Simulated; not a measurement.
A nudged elastic band was laid between two geometries of AlH5O (7 atoms, charge 0, multiplicity 1).

Method: RKS PBE-D4/def2-SVP.

```yaml
movable_images: 7
climbing_image: yes
spring: 5.0 eV/Å²
optimiser: quadratic models (default)
start_path: through a guess of the saddle point
force_threshold: 0.05 eV/Å
iteration_limit: 60
end_points: relaxed
```

Image 0:

```xyz
7
Properties=species:S:1:pos:R:3
Al 0.049 0.046 0.094
H -0.047 0.640 1.595
H 1.416 0.256 -0.722
H -1.330 -0.101 -0.738
O 0.136 -1.929 0.671
H -0.621 -2.429 0.309
H 0.069 -2.009 1.644
```

Image 8:

```xyz
7
Properties=species:S:1:pos:R:3
Al 0.038 -0.542 -0.303
H -0.039 0.242 2.018
H 1.429 0.209 -0.489
H -1.394 0.140 -0.521
O 0.170 -2.237 0.010
H -0.605 -2.816 0.080
H 0.073 -0.520 2.059
```

(1) Which bonds break or form, and what moves?

(2) What energy profile does the band end with?

(3) What is the geometry of the highest image?

(4) What are the harmonic wavenumbers there?

## Answers

(1) Bonds broken: Al1–H2, O5–H7. Bonds formed: H2–H7. AlH5O becomes AlH3O + H2.

(2) The forces met the threshold. The highest image is number 4 of 0 to 8, 45.7 kJ/mol above the first end and 69.6 kJ/mol above the last; the last end lies 23.9 kJ/mol below the first. A vibrational analysis at the climbing image gives one clearly imaginary mode, 1026i cm⁻¹: a first-order saddle point. The orbitals stay closed-shell, which can raise the energy where a bond breaks towards radicals; this wasn't checked here.

```
image  path coordinate (Å)  energy (kJ/mol)  Al1–H2 (Å)  O5–H7 (Å)  H2–H7 (Å)
    0                 0.00              0.0        1.62       0.98       2.65
    1                 0.33              2.3        1.62       0.98       2.25
    2                 0.66              9.2        1.64       0.99       1.84
    3                 0.99             24.0        1.69       1.04       1.44
    4                 1.32             45.7        1.80       1.26       1.06
    5                 1.68             15.9        1.98       1.64       0.84
    6                 2.03            -13.0        2.23       2.02       0.78
    7                 2.39            -22.4        2.41       2.37       0.78
    8                 2.74            -23.9        2.45       2.67       0.77
```

(3) 
```xyz
7
Properties=species:S:1:pos:R:3:forces:R:3
Al 0.049 -0.209 -0.085 0.01 0.00 0.02
H -0.016 -0.095 1.705 -0.01 0.01 -0.01
H 1.440 0.355 -0.614 0.00 0.00 -0.01
H -1.388 0.127 -0.699 0.00 0.00 0.00
O 0.173 -1.994 0.567 0.00 0.00 -0.01
H -0.610 -2.574 0.503 0.00 -0.01 0.00
H 0.024 -1.135 1.478 0.01 0.00 0.00
```

(4) 1026i, 415, 434, 567, 581, 721, 743, 788, 1001, 1350, 1688, 1843, 1883, 1913, 3721 cm⁻¹.

Time of the run: 57 s on 1 thread of AMD EPYC 7R43 64-Core Processor (Zen 3) (shared host), peak memory 0.12 GiB.
